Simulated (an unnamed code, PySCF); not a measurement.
Breaking the Li1–Cl2 bond in LiCl (multiplicity 1 held). Energies count from the point at 2.017 Å.


R- and RO- levels are restricted; in cc, def2 and unpolarised 6-31G sets they are followed outwards from rest. U- levels take the lowest unrestricted solution at each point, which mixes spins at long bonds. Levels need not reach the same state.

Cores are frozen in the correlated methods. Rows in 6-31G* carry no dispersion term and start afresh at each structure (6-31G* with six Cartesian d functions).

The values were computed with the unnamed code; PySCF for 6-31G* rows.

Energies in kcal/mol.

```tsv
R (Å)	R-HF/6-31G*	U-PBE/aug-cc-pV(T+d)Z	U-SCS-MP2/aug-cc-pV(T+d)Z	R-CCSD/aug-cc-pV(T+d)Z
1.613	39.5	31.6	35.0	34.6
1.815	8.9	6.1	7.3	7.1
2.017	0.0	0.0	0.0	0.0
2.219	1.4	2.8	2.2	2.3
2.420	7.6	9.4	8.5	8.7
2.723	19.8	21.4	20.5	20.9
3.025	32.4	33.3	32.6	33.1
3.529	50.9	50.1	50.2	50.8
4.034	65.5	62.6	64.2	64.7
4.639	78.9	71.9	76.9	77.4
5.445	91.7	78.4	109.3	89.5
6.454	102.7	82.5	109.9	99.9
8.067	113.9	85.5	110.0	110.6
```

Doubts at one or more of the structures used: a restricted determinant that unrestricted orbitals would lower (R-HF/6-31G*, R-CCSD/aug-cc-pV(T+d)Z); a spin-contaminated determinant (U-PBE/aug-cc-pV(T+d)Z, U-SCS-MP2/aug-cc-pV(T+d)Z).
